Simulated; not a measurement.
Starting geometry of a relaxation: [methylamine]+ (intended: bonds 3 C–H, 1 C–N, 2 H–N), torsions set: H3-C1-N2-H6 = 60 deg.

```xyz
7

C     -0.5095     0.1719     0.2098
N      0.9045    -0.0157    -0.0725
H     -1.0790    -0.5434    -0.3828
H     -0.7941     1.1773    -0.0993
H     -0.7835     0.0432     1.2669
H      1.0848     0.1380    -1.0603
H      1.1768    -0.9714     0.1380
```
Charge +1, spin multiplicity 2.

The numbers are results of PBE/def2-TZVP, unrestricted, not measurements.

After 35 energy evaluations the energy has fallen by 14.4 kcal/mol and the intended bonds are there. The end point (Cs): minimum. The set torsions now read 125°.

Final geometry:
```xyz
7

C     -0.5442     0.1771     0.1429
N      0.7588    -0.1851    -0.2312
H     -1.2593    -0.6231    -0.1717
H     -0.8340     1.1550    -0.2498
H     -0.6399     0.1326     1.2559
H      1.3489     0.4220    -0.8128
H      1.1697    -1.0786     0.0666
```

At the end point <S²> = 0.75. Bonds are judged by distance (1.2 times the sum of covalent radii, 1.32 for bridging hydrogen, 1.5 where pieces are held stiffly; atoms across a flat four-ring of two O, N, S or halogen bridges, and doubly bridged s-block atoms, are not joined).
